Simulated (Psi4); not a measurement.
# U-wB97X/aug-cc-pVDZ run of BNH3O (SMILES N[B]O)

What is the vertical electron affinity of BNH3O at U-wB97X/aug-cc-pVDZ? 

The calculation is run with Psi4 1.11.

3 further runs of the same task are left out: 3 set aside as unsound or not needed.

### Step 1. Starting point

BNH3O has 6 atoms, charge 0, and is taken as a doublet. SMILES: `N[B]O`. The coordinates come from a PBE0-D4/def2-TZVP relaxation. This is one conformer, not always the lowest.

Bond lengths: N1–B2 1.390 Å, B2–O3 1.359 Å, N1–H4 1.002 Å, N1–H5 1.010 Å, O3–H6 0.958 Å. Angles: N1–B2–O3 122.6°, B2–N1–H4 122.8°, B2–N1–H5 122.6°, B2–O3–H6 113.3°, H4–N1–H5 114.6°.

### Step 2. A single-point energy at U-wB97X/aug-cc-pVDZ

The input, bh3no.in:

```
memory 1.6 GB

molecule {
  0 2
  N     -0.781300     0.184600    -0.560400
  B      0.032600    -0.490400     0.341500
  O      1.270200    -0.047100     0.684600
  H     -1.694900    -0.139800    -0.815500
  H     -0.498900     1.042700    -1.012000
  H      1.714300    -0.614000     1.315700
  symmetry c1
  no_reorient
  no_com
}

set {
  basis                aug-cc-pVDZ
  reference            uks
  puream               true
  e_convergence        1e-09
  d_convergence        1e-08
  scf_type             pk
  dft_radial_points    99
  dft_spherical_points 590
  maxiter              200
}

e, wfn = energy("wb97x", return_wfn=True)
oeprop(wfn, "WIBERG_LOWDIN_INDICES", "LOWDIN_CHARGES", "MULLIKEN_CHARGES", title="WB97X")
```

Command:

```bash
$ psi4 bh3no.in bh3no.out -n 1
```

bh3no.out:

```text
[...]
  Running in c1 symmetry.
[...]
  Nuclear repulsion =   61.438460054717602
[...]
  Multiplicity = 2
[...]
  Nalpha       = 12
  Nbeta        = 11
[...]
    Number of basis functions: 96
[...]
   @UKS iter   1:  -156.34997211201431   -5.79618e-01   8.66159e-03 DIIS/ADIIS
[...]
   @UKS iter  13:  -156.63036841386855   -6.16751e-12   5.27064e-09 DIIS
[...]
   @S^2 Observed:                7.522989255E-01
[...]
    Orbital Energies [Eh]
    ---------------------
    Alpha Occupied:
       1A    -19.233661     2A    -14.403123     3A     -6.877045
       4A     -1.162910     5A     -0.999433     6A     -0.692417
       7A     -0.624550     8A     -0.582120     9A     -0.532128
      10A     -0.488928    11A     -0.387087    12A     -0.285734
    Alpha Virtual:
      13A      0.043466    14A      0.051396    15A      0.057499
      16A      0.061592    17A      0.082857    18A      0.102445
      19A      0.112646    20A      0.137873    21A      0.167986
      22A      0.181547    23A      0.184661    24A      0.197727
      25A      0.212139    26A      0.229556    27A      0.237128
[...]
  @UKS Final Energy:  -156.63036841386855
   => Energetics <=
    Nuclear Repulsion Energy =             61.4384600547176021
    One-Electron Energy =                -334.3125692857626632
    Two-Electron Energy =                 130.7356900113423706
    DFT Exchange-Correlation Energy =     -14.4919491941658727
    Empirical Dispersion Energy =           0.0000000000000000
    VV10 Nonlocal Energy =                  0.0000000000000000
    Total Energy =                       -156.6303684138685526
[...]
 Multipole Moments:
 ------------------------------------------------------------------------------------
     Multipole            Electronic (a.u.)      Nuclear  (a.u.)        Total (a.u.)
 ------------------------------------------------------------------------------------
 L = 1.  Multiply by 2.5417464519 to convert [e a0] to [Debye]
 Dipole X            :         -8.4011669            8.2694415           -0.1317254
 Dipole Y            :          2.4312303           -2.3578113            0.0734190
 Dipole Z            :         -5.3171482            5.1961799           -0.1209683
 Magnitude           :                                                    0.1933268
[...]
  Mulliken Charges: (a.u.)
   Center  Symbol    Alpha    Beta     Spin     Total
       1     N     3.39142  3.38044  0.01098  0.22814
       2     B     2.99490  2.09969  0.89521 -0.09460
       3     O     4.14833  4.09923  0.04910 -0.24756
       4     H     0.51792  0.51961 -0.00170 -0.03753
       5     H     0.56336  0.51962  0.04374 -0.08297
       6     H     0.38407  0.38141  0.00267  0.23452
   Total alpha = 12.00000, Total beta = 11.00000, Total charge = -0.00000
  Lowdin Charges: (a.u.)
   Center  Symbol    Alpha    Beta     Spin     Total
[...]
```

Wall time 44 s (1 thread of Intel Xeon Platinum 8259CL at 2.50GHz (Skylake/Cascade Lake), shared host); peak memory 0.93 GiB.

### Step 3. The singlet anion, same level

The input, job.py:

```python
import psi4

psi4.set_memory('1600 MB')
psi4.set_num_threads(1)
psi4.core.set_output_file('psi4.out', False)

m = psi4.geometry("""
-1 1
N     -0.781300     0.184600    -0.560400
B      0.032600    -0.490400     0.341500
O      1.270200    -0.047100     0.684600
H     -1.694900    -0.139800    -0.815500
H     -0.498900     1.042700    -1.012000
H      1.714300    -0.614000     1.315700
symmetry c1
""")

psi4.set_options({
    'basis': 'aug-cc-pVDZ',
    'puream': True,
    'e_convergence': 1e-09,
    'd_convergence': 1e-08,
    'scf_type': 'pk',
    'dft_radial_points': 99,
    'dft_spherical_points': 590,
})

E, wfn = psi4.energy("wb97x", molecule=m, return_wfn=True)
psi4.oeprop(wfn, "MULLIKEN_CHARGES", "WIBERG_LOWDIN_INDICES", "MAYER_INDICES")
print(f'wb97x energy: {E:.10f} Eh')
```

Command:

```bash
$ python job.py
```

psi4.out:

```text
[...]
  Running in c1 symmetry.
[...]
  Nuclear repulsion =   61.438460054717602
[...]
  Multiplicity = 1
[...]
  Nalpha       = 12
  Nbeta        = 12
[...]
    Number of basis functions: 96
[...]
   @RKS iter   1:  -156.17546797253408   -4.05114e-01   9.83932e-03 ADIIS/DIIS
[...]
   @RKS iter  16:  -156.62476373274484   -5.08749e-12   5.99944e-09 DIIS
[...]
    Orbital Energies [Eh]
    ---------------------
    Doubly Occupied:
       1A    -19.041917     2A    -14.217391     3A     -6.664958
       4A     -0.968932     5A     -0.813836     6A     -0.502536
       7A     -0.434599     8A     -0.392679     9A     -0.333380
      10A     -0.297457    11A     -0.203354    12A     -0.021418
[...]
  @RKS Final Energy:  -156.62476373274484
   => Energetics <=
    Nuclear Repulsion Energy =             61.4384600547176021
    One-Electron Energy =                -338.6831080011916129
    Two-Electron Energy =                 135.1490021165942892
    DFT Exchange-Correlation Energy =     -14.5291179028651296
    Empirical Dispersion Energy =           0.0000000000000000
    VV10 Nonlocal Energy =                  0.0000000000000000
    Total Energy =                       -156.6247637327448388
[...]
 Multipole Moments:
 ------------------------------------------------------------------------------------
     Multipole            Electronic (a.u.)      Nuclear  (a.u.)        Total (a.u.)
 ------------------------------------------------------------------------------------
 L = 1.  Multiply by 2.5417464519 to convert [e a0] to [Debye]
 Dipole X            :          1.4470529           -0.8631956            0.5838573
 Dipole Y            :          0.8236732            0.8761906            1.6998638
 Dipole Z            :          0.1874395           -1.0687507           -0.8813112
 Magnitude           :                                                    2.0017831
[...]
  Mulliken Charges: (a.u.)
   Center  Symbol    Alpha    Beta     Spin     Total
       1     N     3.27520  3.27520  0.00000  0.44959
       2     B     2.80164  2.80164  0.00000 -0.60329
       3     O     4.04456  4.04456  0.00000 -0.08913
       4     H     0.59223  0.59223  0.00000 -0.18447
       5     H     0.78765  0.78765  0.00000 -0.57529
       6     H     0.49871  0.49871  0.00000  0.00258
   Total alpha = 12.00000, Total beta = 12.00000, Total charge = -1.00000
  Mayer Bond Indices:
[...]
```

Standard output:

```text
Memory set to   1.490 GiB by Python driver.
  Threads set to 1 by Python driver.
wb97x energy: -156.6247637327 Eh
```

Run time: 37 s. Hardware: 1 thread of Intel Xeon Platinum 8259CL at 2.50GHz (Skylake/Cascade Lake), shared host; peak memory 0.94 GiB.

### Step 4. Summary of results

Level: U-wB97X/aug-cc-pVDZ.

| quantity | value |
| --- | --- |
| doublet BNH3O: total energy | -156.63037 Eh |
| doublet BNH3O: dipole moment | 0.49 D |
| doublet BNH3O: HOMO energy (highest over α and β) | -7.78 eV |
| doublet BNH3O: LUMO energy (lowest over α and β) | 0.02 eV |
| doublet BNH3O: ⟨S²⟩ | 0.752 |
| singlet anion: total energy | -156.62476 Eh |
| singlet anion: HOMO energy | -0.58 eV |
| singlet anion: LUMO energy | 3.98 eV |
| singlet anion: HOMO–LUMO gap (to an unbound level, set by the basis) | 4.57 eV |
| vertical electron affinity (to the singlet anion) | -0.153 eV |

**Reading.** The anion lies 0.15 eV (3.5 kcal/mol) above the neutral: the electron isn't bound at this level, and such a value depends on the basis.
